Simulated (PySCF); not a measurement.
H$_{3}$P, charge -1, doublet, at the geometry of the source list (a state made from the parent by changing its charge; the spin is typed, not shown lowest) (in this run its highest filled SCF level lies above zero, so its values depend strongly on the basis, on diffuse functions most of all). Base run: B3LYP/cc-pVDZ (PySCF).

PySCF was given this input:
```python
from pyscf import gto, scf, dft

mol = gto.M(
    atom='''
P     0.040100   -0.013800    0.574800
H    -0.471100    1.063100   -0.134300
H     1.130900   -0.125900   -0.274500
H    -0.699900   -0.923400   -0.166000
''',
    basis='cc-pvdz',
    charge=-1,
    spin=1,
    verbose=4,
)

mf = dft.UKS(mol)
mf.xc = 'b3lyp'
mf.kernel()
mf.analyze()
```

Each row names what was changed in the base input (with any setting that the change needs).

```csv
change,ΔE vs base (µEh),grid points,electrons on the grid
base,0.0,48608,19.00000
"grids.atom_grid = (150, 974)",0.2,324720,19.00000
grids.level = 4,0.2,76200,19.00000
grids.prune = dft.gen_grid.sg1_prune,-601,19368,19.00001
grids.becke_scheme = stratmann,-0.2,48608,19.00000
grids.radi_method = mura_knowles,0.0,46360,19.00000
"grids.atom_grid = (30, 110)",380,9880,18.99983
grids.radi_method = delley,-0.8,52672,19.00000
grids.level = 0,2919,3488,18.99950
"grids.atom_grid = (99, 590)",0.2,129744,19.00000
grids.level = 1,-584,13832,18.99993
```

Open shells are given as the SCF converged; they aren't shown to be the lowest states, and a large step between rows can be another state.
